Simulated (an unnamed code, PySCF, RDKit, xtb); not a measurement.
**C4H12N2: a search for the lowest isomer**

Given the formula C4H12N2 and nothing else, which arrangement of the atoms is the most stable in the gas at 298.15 K, and what are its properties?

Plan: many cheap relaxations first (GFN2-xTB), then density-functional screening, relaxation at B3LYP/6-31G*, vibrations and a final energy. The numbers are computed, not measured.

4 further runs of the same task are left out: 4 set aside as unsound or not needed.

## Step 1: Drawing up candidates

A program enumerates the bonding patterns with one Lewis structure each (two rings at most, one unusual centre or charged pair), with their diastereomers. O–O, O–halogen and N–halogen bonds and N–N–N chains are not drawn. That gives 59 candidates.

c025 C[N-][NH2+]C(C)C; c029 CN(C)CCN; c041 CC(C)(C)[NH2+][NH-]; c044 CNC(C)(C)N; c046 C[C@H](N)[C@H](C)N; c090 CC[N-][NH+](C)C; c094 CC(C)(N)CN; c110 C[N-][N+](C)(C)C; c113 CCCC[NH2+][NH-]; c118 CCNCCN; c153 CC(CN)CN; c164 CC(C)(C)NN; c182 CC(C)C[N-][NH3+]; c198 C[NH2+][N-]C(C)C; c224 CCCC[N-][NH3+]; c234 CCCNCN; c242 CC(C)C[NH2+][NH-]; c257 CC[N-][NH2+]CC; c279 CN(C)N(C)C; c287 CC(C)[N@H+](C)[NH-]; c313 CNCCCN; c323 CNC[C@H](C)N; c343 NCCCCN; c344 CC(C)C(N)N; c352 CCN[C@H](C)N; c360 CCNCNC; c383 CNC(C)NC; c403 CNCN(C)C; c417 CC[NH+]([NH-])CC; c422 C[C@H](N)[C@@H](C)N; c448 CNNC(C)C; c451 C[C@H](N)N(C)C; c477 CC[N@H+](C)[N-]C; c493 CC(C)(C)[N-][NH3+]; c497 CCN(N)CC; c504 CC(C)CNN; c509 CCC(C)(N)N; c521 CNCCNC; c558 CC[C@H](N)CN; c585 CCC[N-][NH2+]C; and 19 more.

Candidates are built by distance geometry, with a force field where one applies, in up to four conformers (letters a to d).

## Step 2: First filter: tight binding

All 114 starts are relaxed the same way. One of them, c504b (enumerated, embedded by distance geometry and MMFF94), in full:

start.xyz

```xyz
18
c504b
C     -2.169361     0.897358    -0.171113
C     -1.426955    -0.104022     0.646912
C     -0.725458     0.581973     1.791566
C     -0.464252    -0.911060    -0.273323
N      0.222251    -2.054278     0.414249
N      1.497971    -1.598490     0.994756
H     -2.935139     1.452280     0.439831
H     -2.767288     0.410099    -0.966921
H     -1.516119     1.615572    -0.633826
H     -2.152979    -0.813660     1.068357
H      0.064385     1.267851     1.426482
H     -0.345127    -0.106059     2.547608
H     -1.427571     1.232556     2.379237
H     -1.061425    -1.373095    -1.064312
H      0.221404    -0.258352    -0.763501
H     -0.392764    -2.424079     1.160054
H      2.103251    -1.259968     0.239394
H      1.952801    -2.351295     1.459849
```

Command:

```console
$ xtb start.xyz --gfn 2 --opt
```

The program printed (excerpt; [...] marks lines left out):

```text
* xtb version 6.7.1
[...]
          :  # basis functions                  36          :
[...]
          :  # electrons                        38          :
[...]
          :  Hamiltonian                  GFN2-xTB          :
[...]
          :  net charge                          0          :
          :  unpaired electrons                  0          :
[...]
   *** convergence criteria satisfied after 9 iterations ***
[...]
   *** GEOMETRY OPTIMIZATION CONVERGED AFTER 20 ITERATIONS ***
[...]
   *** convergence criteria satisfied after 3 iterations ***
[...]
         ::                     SUMMARY                     ::
         :::::::::::::::::::::::::::::::::::::::::::::::::::::
         :: total energy             -20.482489213684 Eh    ::
         :: gradient norm              0.000818130033 Eh/a0 ::
         :: HOMO-LUMO gap              8.243266736966 eV    ::
         ::.................................................::
         :: SCC energy               -20.741593986617 Eh    ::
         :: -> isotropic ES            0.017812306178 Eh    ::
         :: -> anisotropic ES          0.001049943759 Eh    ::
         :: -> anisotropic XC          0.022582286171 Eh    ::
         :: -> dispersion             -0.010436845182 Eh    ::
         :: repulsion energy           0.259104772933 Eh    ::
         :: add. restraining           0.000000000000 Eh    ::
         :: total charge              -0.000000000000 e     ::
         :::::::::::::::::::::::::::::::::::::::::::::::::::::
[...]
        19        2.0000           -0.3308470              -9.0028 (HOMO)
        20                         -0.0279125              -0.7595 (LUMO)
[...]
          | TOTAL ENERGY              -20.482489213684 Eh   |
          | GRADIENT NORM               0.000818130033 Eh/α |
          | HOMO-LUMO GAP               8.243266736966 eV   |
           -------------------------------------------------
[...]
```

## Step 3: What the search left

114 of the 114 relaxations converged. 114 distinct structures remain, the lowest 22 here:

```
label  start        SMILES after     spin  energy (kcal/mol)
c451a  drawn      C[C@H](N)N(C)C  singlet                0.0
c509b  drawn          CCC(C)(N)N  singlet                0.3
c044b  drawn          CNC(C)(C)N  singlet                0.3
c403b  drawn            CNCN(C)C  singlet                0.8
c352a  drawn        CCN[C@H](C)N  singlet                0.8
c509a  drawn          CCC(C)(N)N  singlet                1.1
c044a  drawn          CNC(C)(C)N  singlet                1.1
c383a  drawn            CNC(C)NC  singlet                1.2
c646b  drawn            CC(C)NCN  singlet                1.5
c352b  drawn        CCN[C@H](C)N  singlet                1.9
c403a  drawn            CNCN(C)C  singlet                1.9
c625a  drawn            CCN(C)CN  singlet                1.9
c695b  drawn        CC[C@H](N)NC  singlet                1.9
c451b  drawn      C[C@H](N)N(C)C  singlet                2.0
c625b  drawn            CCN(C)CN  singlet                2.1
c720b  drawn            CCCC(N)N  singlet                2.4
c094a  drawn          CC(C)(N)CN  singlet                2.8
c646a  drawn            CC(C)NCN  singlet                2.8
c383b  drawn            CNC(C)NC  singlet                3.0
c360a  drawn              CCNCNC  singlet                3.4
c046a  drawn  C[C@H](N)[C@H](C)N  singlet                3.5
c344b  drawn          CC(C)C(N)N  singlet                3.8
```

## Step 4: Second filter: single points

A choice of the minima (the low ones first, few conformers of a pattern, up to a cap) and the lowest that fell apart get a single point at r2SCAN-D4/def2-SVP on the tight-binding geometry, and one at HF/STO-3G for comparison. The lowest singlets are also tried as triplets at the same geometry (label ending in t). Within 25 kcal/mol but not screened, among others: c094a, c646a, c383b, c360a, c046a, c344b, c344a, c094b, c422a, c695a and 51 more. The first, c451a:

input.yaml

```yaml
crystal:
  periodic: [false, false, false]
  atoms:
    - symbol: C
      position_ang: [0.701655, -1.001570, 0.427749]
    - symbol: C
      position_ang: [0.887416, -0.068622, -0.772723]
    - symbol: C
      position_ang: [-0.968312, -0.557684, -2.285453]
    - symbol: C
      position_ang: [-1.324859, 0.962911, -0.480409]
    - symbol: N
      position_ang: [1.742285, 1.031680, -0.384149]
    - symbol: N
      position_ang: [-0.354065, 0.401878, -1.396408]
    - symbol: H
      position_ang: [0.082031, -1.852469, 0.156234]
    - symbol: H
      position_ang: [1.674766, -1.360688, 0.748242]
    - symbol: H
      position_ang: [0.238457, -0.473996, 1.258073]
    - symbol: H
      position_ang: [1.426413, -0.612393, -1.559638]
    - symbol: H
      position_ang: [1.332027, 1.550078, 0.385382]
    - symbol: H
      position_ang: [1.853224, 1.669758, -1.164053]
    - symbol: H
      position_ang: [-1.405299, -1.421368, -1.760269]
    - symbol: H
      position_ang: [-1.763712, -0.058735, -2.839944]
    - symbol: H
      position_ang: [-0.226116, -0.919700, -2.995094]
    - symbol: H
      position_ang: [-2.063474, 1.520212, -1.058184]
    - symbol: H
      position_ang: [-0.833444, 1.656956, 0.199824]
    - symbol: H
      position_ang: [-1.854635, 0.201117, 0.111147]
basis:
  gaussian: {orbitals: def2-SVP}
hamiltonian: {xc: r2scan, dispersion: d4}
scf: {lower_state_search: off}
```

Command:

```console
$ dft run input.yaml --threads 2 --pin off --max-ram 4350MiB --events-out events.jsonl --progress --plain --runs-dir runs
```

The program printed (excerpt; [...] marks lines left out):

```text
Warning: RAYON_NUM_THREADS=2 ignored (pool sized by the plan → 2); use --threads N
Functional definition: r2SCAN
  name "r2SCAN"
[...]
1672 factors; their error is unknown
[...]
mean field -7313.58474308 eV, -268.7692819825 hartree, gradient 6.1e-6 eV, S^2 0.000000; 0 other end points of the search recorded, 0 dependent functions left out
reference -7313.58475407 eV, -268.7692823861 hartree; 25, 25 occupied and 119, 119 virtual orbitals, 1672 factors
Total energy: -7313.68748116 eV, -268.7730575371 hartree
Checks for a lower state left out: stability, starts, cluster_reference, orbital_swaps, neighbouring_geometries, increment
```

Run time: 6 s. Hardware: 2 threads of AMD EPYC (Zen 3), shared host; peak memory 0.19 GiB.

Relative energies in kcal/mol, each column from its lowest structure that stays in one piece:

```
 label          SMILES     spin  GFN2-xTB  HF/STO-3G  r2SCAN-D4/def2-SVP
 c509a      CCC(C)(N)N  singlet       1.1        0.3                 0.0
 c509b      CCC(C)(N)N  singlet       0.3        0.0                 0.1
 c720b        CCCC(N)N  singlet       2.4        0.5                 3.5
 c044b      CNC(C)(C)N  singlet       0.3        2.1                 6.9
 c044a      CNC(C)(C)N  singlet       1.1        2.8                 7.0
 c352a    CCN[C@H](C)N  singlet       0.8        1.2                 7.8
 c352b    CCN[C@H](C)N  singlet       1.9        2.2                 8.3
 c695b    CC[C@H](N)NC  singlet       1.9        2.4                 9.0
 c646b        CC(C)NCN  singlet       1.5        2.5                 9.1
 c451a  C[C@H](N)N(C)C  singlet       0.0        5.2                13.2
 c451b  C[C@H](N)N(C)C  singlet       2.0        6.6                14.4
 c625a        CCN(C)CN  singlet       1.9        6.3                15.0
 c383a        CNC(C)NC  singlet       1.2        4.0                15.1
 c625b        CCN(C)CN  singlet       2.1        6.5                15.7
 c403b        CNCN(C)C  singlet       0.8        7.5                20.9
 c403a        CNCN(C)C  singlet       1.9        7.4                21.0
c509at      CCC(C)(N)N  triplet         –          –               145.4
c720bt        CCCC(N)N  triplet         –          –               148.7
```

Measured from c509a, GFN2-xTB misplaces c403b by 21 kcal/mol against r2SCAN-D4/def2-SVP, so minima dropped on its energies alone could hide the lowest isomer.

## Step 5: Third filter: density-functional geometries

6 candidates are relaxed at B3LYP/6-31G* (chosen among the lowest in one piece). The first, c509a:

input.yaml

```yaml
crystal:
  periodic: [false, false, false]
  atoms:
    - {symbol: C, position_ang: [-2.341308, -2.315269, -0.195527]}
    - {symbol: C, position_ang: [-1.528904, -1.270321, -0.951947]}
    - {symbol: C, position_ang: [-0.094502, -1.108209, -0.395013]}
    - {symbol: C, position_ang: [0.662091, -0.064838, -1.237848]}
    - {symbol: N, position_ang: [-0.195378, -0.731213, 1.007456]}
    - {symbol: N, position_ang: [0.687107, -2.335193, -0.418844]}
    - {symbol: H, position_ang: [-2.315592, -2.098421, 0.868637]}
    - {symbol: H, position_ang: [-1.941108, -3.314224, -0.357243]}
    - {symbol: H, position_ang: [-3.374511, -2.306726, -0.534409]}
    - {symbol: H, position_ang: [-1.466941, -1.539392, -2.009326]}
    - {symbol: H, position_ang: [-2.032945, -0.304332, -0.882770]}
    - {symbol: H, position_ang: [1.672067, 0.049779, -0.851120]}
    - {symbol: H, position_ang: [0.726095, -0.386307, -2.274186]}
    - {symbol: H, position_ang: [0.153113, 0.896043, -1.201642]}
    - {symbol: H, position_ang: [-0.589393, 0.198502, 1.094810]}
    - {symbol: H, position_ang: [0.732401, -0.724772, 1.416587]}
    - {symbol: H, position_ang: [0.305317, -2.986432, 0.257514]}
    - {symbol: H, position_ang: [0.643520, -2.762817, -1.336725]}
basis:
  gaussian:
    orbitals: 6-31G_st_-spherical.json
hamiltonian:
  xc: {name: B3LYP}
scf:
  lower_state_search: off
relax:
  f_tol: 0.003
```

The basis set 6-31G* is read from a file made from the Basis Set Exchange's data (not shown).

Command:

```console
$ dft run input.yaml --threads 2 --pin off --max-ram 4350MiB --events-out events.jsonl --progress --plain --runs-dir runs
```

The program printed (excerpt; [...] marks lines left out):

```text
Warning: RAYON_NUM_THREADS=2 ignored (pool sized by the plan → 2); use --threads N
[...]
Functional definition: B3LYP
  name "B3LYP"
[...]
1397 factors; integrals over basis functions are off by at most 3.7e-4 eV
[...]
mean field -7323.74391453 eV, -269.1426246470 hartree, gradient 8.1e-6 eV, S^2 0.000000; 0 other end points of the search recorded, 0 dependent functions left out
[...]
Atom 14 at    -0.599702     0.189201     1.123651 Å, force     0.000160    -0.000016    -0.000543 eV/Å
Atom 15 at     0.795972    -0.630806     1.388595 Å, force    -0.000309    -0.000462     0.000528 eV/Å
Atom 16 at     0.238981    -3.040766     0.190589 Å, force     0.000267     0.000385     0.000200 eV/Å
Atom 17 at     0.752312    -2.725778    -1.335640 Å, force     0.000045     0.000845     0.000316 eV/Å
Dipole moment:    -0.088021     0.130684    -0.187866 e Å
Checks for a lower state left out: stability, starts, cluster_reference, orbital_swaps, neighbouring_geometries, increment
```

Run time: 66 s. Hardware: 2 threads of AMD EPYC (Zen 3), shared host; peak memory 0.25 GiB.

Energy change by step (eV): 0.0000, -0.0426, -0.0495, -0.0507, -0.0510, -0.0510, -0.0510, -0.0510.

After the run. Some bond lengths: C1–C2 1.531 Å, C2–C3 1.553 Å, C3–C4 1.541 Å, C3–N5 1.471 Å, C3–N6 1.470 Å, C1–H7 1.094 Å, C1–H8 1.097 Å, C1–H9 1.096 Å, C2–H10 1.099 Å, C2–H11 1.100 Å, C4–H12 1.095 Å, C4–H13 1.098 Å, C4–H14 1.097 Å, N5–H15 1.019 Å, N5–H16 1.020 Å, N6–H17 1.019 Å. Some angles: C1–C2–C3 115.1°, C2–C3–C4 109.4°, C2–C3–N5 108.1°, C2–C3–N6 114.5°, C4–C3–N5 113.0°, C4–C3–N6 107.3°, N5–C3–N6 104.6°, C1–C2–H10 109.8°, C1–C2–H11 109.3°, C3–C2–H10 108.0°.

## Step 6: Ranking at B3LYP/6-31G*

```
label     spin  r2SCAN-D4/def2-SVP (kcal/mol)  B3LYP/6-31G*, relaxed (kcal/mol)  time
c509a  singlet                            0.0                               0.0  66 s
c509b  singlet                            0.1                               0.4  57 s
c720b  singlet                            3.5                               1.4  75 s
c352a  singlet                            7.8                               3.7  96 s
c044a  singlet                            7.0                               4.7  85 s
c044b  singlet                            6.9                               5.2  66 s
```

c509a: Some bond lengths: C1–C2 1.531 Å, C2–C3 1.553 Å, C3–C4 1.541 Å, C3–N5 1.471 Å, C3–N6 1.470 Å, C1–H7 1.094 Å, C1–H8 1.097 Å, C1–H9 1.096 Å, C2–H10 1.099 Å, C2–H11 1.100 Å, C4–H12 1.095 Å, C4–H13 1.098 Å, C4–H14 1.097 Å, N5–H15 1.019 Å, N5–H16 1.020 Å, N6–H17 1.019 Å. Some angles: C1–C2–C3 115.1°, C2–C3–C4 109.4°, C2–C3–N5 108.1°, C2–C3–N6 114.5°, C4–C3–N5 113.0°, C4–C3–N6 107.3°, N5–C3–N6 104.6°, C1–C2–H10 109.8°, C1–C2–H11 109.3°, C3–C2–H10 108.0°.

c509b: Some bond lengths: C1–C2 1.531 Å, C2–C3 1.546 Å, C3–C4 1.535 Å, C3–N5 1.476 Å, C3–N6 1.477 Å, C1–H7 1.096 Å, C1–H8 1.094 Å, C1–H9 1.096 Å, C2–H10 1.102 Å, C2–H11 1.096 Å, C4–H12 1.093 Å, C4–H13 1.094 Å, C4–H14 1.099 Å, N5–H15 1.021 Å, N5–H16 1.020 Å, N6–H17 1.021 Å. Some angles: C1–C2–C3 115.7°, C2–C3–C4 112.1°, C2–C3–N5 108.1°, C2–C3–N6 106.4°, C4–C3–N5 107.6°, C4–C3–N6 107.0°, N5–C3–N6 115.8°, C1–C2–H10 109.0°, C1–C2–H11 110.6°, C3–C2–H10 107.5°.

c720b: Some bond lengths: C1–C2 1.532 Å, C2–C3 1.534 Å, C3–C4 1.539 Å, C4–N5 1.458 Å, C4–N6 1.477 Å, C1–H7 1.097 Å, C1–H8 1.097 Å, C1–H9 1.096 Å, C2–H10 1.095 Å, C2–H11 1.099 Å, C3–H12 1.103 Å, C3–H13 1.100 Å, C4–H14 1.099 Å, N5–H15 1.020 Å, N5–H16 1.021 Å, N6–H17 1.022 Å. Some angles: C1–C2–C3 113.0°, C2–C3–C4 114.7°, C3–C4–N5 109.7°, C3–C4–N6 114.1°, N5–C4–N6 111.5°, C1–C2–H10 110.3°, C1–C2–H11 109.5°, C3–C2–H10 109.0°, C3–C2–H11 108.9°, C2–C1–H7 111.3°.

c352a: Some bond lengths: C1–C2 1.528 Å, C3–C4 1.535 Å, C2–N5 1.464 Å, C3–N5 1.474 Å, C3–N6 1.459 Å, C1–H7 1.095 Å, C1–H8 1.098 Å, C1–H9 1.096 Å, C2–H10 1.106 Å, C2–H11 1.098 Å, N5–H12 1.022 Å, C3–H13 1.099 Å, C4–H14 1.099 Å, C4–H15 1.095 Å, C4–H16 1.095 Å, N6–H17 1.020 Å. Some angles: C1–C2–N5 110.8°, C4–C3–N5 114.7°, C4–C3–N6 108.9°, N5–C3–N6 111.8°, C2–N5–C3 115.9°, C1–C2–H10 109.2°, C1–C2–H11 109.5°, N5–C2–H10 113.7°, N5–C2–H11 107.3°, C2–C1–H7 110.5°.

[end of part 1 of 3]
